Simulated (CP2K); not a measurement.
# CH5BO (SMILES CBO) at PM3

What is the vertical ionisation energy of CH5BO at PM3? 

The calculation is run with CP2K 2026.2.

1 further run of the same task is left out (set aside as unsound or not needed).

## 1. The molecule

CH5BO: 8 atoms, total charge 0, spin state singlet. SMILES: `CBO`. The shape is that of a PBE0-D4/def2-TZVP optimisation. This is one conformer, not always the lowest.

Bond lengths: C1–B2 1.559 Å, B2–O3 1.357 Å, C1–H4 1.092 Å, C1–H5 1.096 Å, C1–H6 1.096 Å, B2–H7 1.207 Å, O3–H8 0.960 Å. Angles: C1–B2–O3 119.4°, C1–B2–H7 121.8°, O3–B2–H7 118.7°, B2–C1–H4 113.4°, B2–C1–H5 110.2°, B2–C1–H6 110.2°, B2–O3–H8 113.1°, H4–C1–H5 108.7°, H4–C1–H6 108.7°, H5–C1–H6 105.3°.

## 2. Energy and gradient at PM3

Input file calc.inp:

```
&GLOBAL
 PROJECT calc
 RUN_TYPE ENERGY_FORCE
 PRINT_LEVEL MEDIUM
&END

&FORCE_EVAL
 METHOD Quickstep
 &DFT
  &QS
   METHOD PM3
   EPS_DEFAULT 1.0E-10
   &SE
    &COULOMB
     CUTOFF [angstrom] 50
     RC_RANGE [angstrom] 0
    &END
    &EXCHANGE
     CUTOFF [angstrom] 50
     RC_RANGE [angstrom] 0
    &END
   &END
  &END
  &POISSON
   PERIODIC NONE
   POISSON_SOLVER ANALYTIC
  &END
  &SCF
   SCF_GUESS ATOMIC
   EPS_SCF 1.0E-07
   MAX_SCF 150
   &DIAGONALIZATION
    ALGORITHM STANDARD
   &END
   &MIXING
    METHOD DIRECT_P_MIXING
    ALPHA 0.4
   &END
  &END
  &PRINT
   &MOMENTS
    PERIODIC F
    REFERENCE COM
    MAX_MOMENT 1
   &END
   &MO ON
    ENERGIES T
    OCCUPATION_NUMBERS T
    NDIGITS 6
    &EACH
     QS_SCF 0
    &END
    ADD_LAST NUMERIC
   &END
   &HIRSHFELD OFF
   &END
  &END
 &END
 &SUBSYS
  &CELL
   ABC 19.2 19.6 17.9
   PERIODIC NONE
  &END
  &COORD
   C     -0.618600     0.710300    -0.324600
   B      0.508800    -0.240100     0.180200
   O      0.240700    -1.558300     0.355600
   H     -1.568300     0.201200    -0.499400
   H     -0.308500     1.205100    -1.251900
   H     -0.780500     1.520100     0.395700
   H      1.620500     0.163100     0.420800
   H      0.998200    -2.058400     0.667700
  &END
  &TOPOLOGY
   &CENTER_COORDINATES
   &END
  &END
 &END
 &PRINT
  &FORCES ON
  &END
 &END
&END
```

Started as:

```sh
$ OMP_NUM_THREADS=1 cp2k.psmp -i calc.inp -o calc.out
```

Log:

```text
CP2K| version string:                                       CP2K version 2026.2
[...]
 GLOBAL| Method name                                                        CP2K
[...]
 GLOBAL| Run type                                                   ENERGY_FORCE
[...]
                             - Atoms:                                          8
[...]
                             - Spherical basis functions:                     17
[...]
 Number of electrons:                                                         18
[...]
     1 P_Mix/Diag. 0.40E+00    0.0     0.76948686       -15.4899223755 -1.55E+01
[...]
    21 DIIS/Diag.  0.29E-07    0.0     0.00000003       -20.1729525789 -2.84E-14
  *** SCF run converged in    21 steps ***
  Core-core repulsion energy [eV]:                            851.17755042004774
  Core Hamiltonian energy [eV]:                              -858.63432487659134
  Two-electron integral energy [eV]:                        -1082.95436337600654
  Electronic energy [eV]:                                   -1400.11150656459472
  Total energy [eV]:                                         -548.93395614454676
  Atomic reference energy [eV]:                               545.22306554552335
  Heat of formation [kcal/mol]:                               -85.57517693782944
[...]
 SE_DIPOLE| Moment [Debye]         -0.91799872       0.08119016      -0.27859337
 SE_DIPOLE| Derivative [a.u.]       0.00000000       0.00000000       0.00000000
 ENERGY| Total FORCE_EVAL ( QS ) energy [hartree]            -20.172952578899711
 FORCES| Atomic forces [hartree/bohr]
 FORCES|   Atom     x               y               z               |f|
 FORCES|      1 -1.71111124E-03  3.93358051E-03 -1.24251333E-03   4.46595977E-03
 FORCES|      2  1.53365897E-02 -8.21474090E-03  5.91607603E-03   1.83764226E-02
 FORCES|      3 -2.08604446E-03 -5.62912192E-03  4.80870983E-04   6.02244402E-03
 FORCES|      4  3.52631276E-04 -4.26391058E-04  1.87331283E-04   5.84167066E-04
 FORCES|      5  4.58584739E-04 -4.03893837E-03 -1.99782692E-04   4.06979560E-03
 FORCES|      6 -1.16722475E-04 -3.64948089E-03  1.78070440E-03   4.06241837E-03
 FORCES|      7 -3.31041223E-03  2.95594122E-03 -1.49863892E-03   4.68426474E-03
 FORCES|      8 -8.92351529E-03  1.50691514E-02 -5.42404775E-03   1.83338142E-02
 FORCES| Sum     1.38777878E-17  6.93889390E-18 -5.55111512E-17
 FORCES| Total atomic force                                       5.76387817E-17
[...]
```

It took 1.1 s on 1 thread of AMD EPYC 7R43 (Zen 3), shared host; peak memory 0.18 GiB.

## 3. The doublet cation at the same level

Input file qs.inp:

```
&GLOBAL
    PROJECT qs
    RUN_TYPE ENERGY_FORCE
    PRINT_LEVEL MEDIUM
&END GLOBAL

&FORCE_EVAL
    METHOD Quickstep
    &DFT
        CHARGE 1
        MULTIPLICITY 2
        SPIN_POLARIZED T
        &QS
            METHOD PM3
            EPS_DEFAULT 1.0E-10
            &SE
                &COULOMB
                    CUTOFF [angstrom] 50
                    RC_RANGE [angstrom] 0
                &END COULOMB
                &EXCHANGE
                    CUTOFF [angstrom] 50
                    RC_RANGE [angstrom] 0
                &END EXCHANGE
            &END SE
        &END QS
        &POISSON
            PERIODIC NONE
            POISSON_SOLVER ANALYTIC
        &END POISSON
        &SCF
            SCF_GUESS ATOMIC
            EPS_SCF 1.0E-07
            MAX_SCF 150
            ADDED_MOS 4
            &DIAGONALIZATION
                ALGORITHM STANDARD
            &END DIAGONALIZATION
            &MIXING
                METHOD DIRECT_P_MIXING
                ALPHA 0.4
            &END MIXING
        &END SCF
        &PRINT
            &MOMENTS
                PERIODIC F
                REFERENCE COM
                MAX_MOMENT 1
            &END MOMENTS
            &MO ON
                ENERGIES T
                OCCUPATION_NUMBERS T
                NDIGITS 6
                &EACH
                    QS_SCF 0
                &END EACH
                ADD_LAST NUMERIC
            &END MO
            &HIRSHFELD OFF
            &END HIRSHFELD
        &END PRINT
    &END DFT
    &SUBSYS
        &CELL
            ABC 19.2 19.6 17.9
            PERIODIC NONE
        &END CELL
        &COORD
            C     -0.618600     0.710300    -0.324600
            B      0.508800    -0.240100     0.180200
            O      0.240700    -1.558300     0.355600
            H     -1.568300     0.201200    -0.499400
            H     -0.308500     1.205100    -1.251900
            H     -0.780500     1.520100     0.395700
            H      1.620500     0.163100     0.420800
            H      0.998200    -2.058400     0.667700
        &END COORD
        &TOPOLOGY
            &CENTER_COORDINATES
            &END CENTER_COORDINATES
        &END TOPOLOGY
    &END SUBSYS
    &PRINT
        &FORCES ON
        &END FORCES
    &END PRINT
&END FORCE_EVAL
```

Started as:

```sh
$ OMP_NUM_THREADS=1 cp2k.psmp -i qs.inp > qs.out 2>&1
```

Log:

```text
CP2K| version string:                                       CP2K version 2026.2
[...]
 GLOBAL| Method name                                                        CP2K
[...]
 GLOBAL| Run type                                                   ENERGY_FORCE
[...]
                             - Atoms:                                          8
[...]
                             - Spherical basis functions:                     17
[...]
 Number of electrons:                                                          9
[...]
     1 P_Mix/Diag. 0.40E+00    0.0     0.38507805       -15.0750795428 -1.51E+01
[...]
    32 DIIS/Diag.  0.72E-07    0.0     0.00000009       -19.7679268534 -1.95E-13
  *** SCF run converged in    32 steps ***
  Core-core repulsion energy [eV]:                            851.17755042004774
  Core Hamiltonian energy [eV]:                              -834.29223391832807
  Two-electron integral energy [eV]:                        -1109.59592431414035
  Electronic energy [eV]:                                   -1389.09019607539835
  Total energy [eV]:                                         -537.91264565535050
  Atomic reference energy [eV]:                               545.22306554552335
  Heat of formation [kcal/mol]:                               168.58230090534275
[...]
 SE_DIPOLE| Moment [Debye]         -2.47235482      -0.95928649      -0.52402117
 SE_DIPOLE| Derivative [a.u.]       0.00000000       0.00000000       0.00000000
 ENERGY| Total FORCE_EVAL ( QS ) energy [hartree]            -19.767926853369069
 FORCES| Atomic forces [hartree/bohr]
 FORCES|   Atom     x               y               z               |f|
 FORCES|      1 -2.34752845E-03  5.23568241E-02 -1.07071677E-02   5.34919747E-02
 FORCES|      2 -3.74759282E-02 -9.57580628E-02  7.59187433E-03   1.03110079E-01
 FORCES|      3  3.72822255E-02  4.80670598E-02  1.48681487E-03   6.08491347E-02
 FORCES|      4  7.17496645E-04 -1.37591170E-02  2.83440620E-03   1.40663414E-02
 FORCES|      5  6.97400604E-04 -1.75872989E-03 -2.68618776E-03   3.28559022E-03
 FORCES|      6 -9.47013205E-04 -6.51149974E-04  3.09058774E-03   3.29735695E-03
 FORCES|      7  1.32552058E-02  1.50823435E-02  9.06329228E-04   2.00997264E-02
 FORCES|      8 -1.11818587E-02 -3.57916759E-03 -2.51665690E-03   1.20074130E-02
 FORCES| Sum    -6.93889390E-18  4.35415592E-16 -1.59594560E-16
 FORCES| Total atomic force                                       4.63794469E-16
[...]
```

It took 1.1 s on 1 thread of AMD EPYC 7R43 (Zen 3), shared host; peak memory 0.18 GiB.

## 4. Outcome

Level: PM3.

| quantity | value |
| --- | --- |
| singlet CH5BO: total energy | -20.17295 Eh |
| singlet CH5BO: dipole moment | 0.96 D |
| singlet CH5BO: HOMO energy | -11.30 eV |
| singlet CH5BO: heat of formation at this unrelaxed shape | -85.6 kcal/mol |
| singlet CH5BO: largest force on an atom | 0.945 eV/Å |
| doublet cation: total energy | -19.76793 Eh |
| doublet cation: HOMO energy (highest over α and β) | -18.64 eV |
| doublet cation: LUMO energy (lowest over α and β) | -10.73 eV |
| doublet cation: heat of formation at this unrelaxed shape | 168.6 kcal/mol |
| doublet cation: largest force on an atom | 5.302 eV/Å |
| vertical ionisation energy (to the doublet cation) | 11.021 eV |

Removing an electron at fixed nuclei costs 11.02 eV (254 kcal/mol). The largest force (singlet CH5BO) is 0.94 eV/Å: the shape isn't a stationary point for this species at this level.
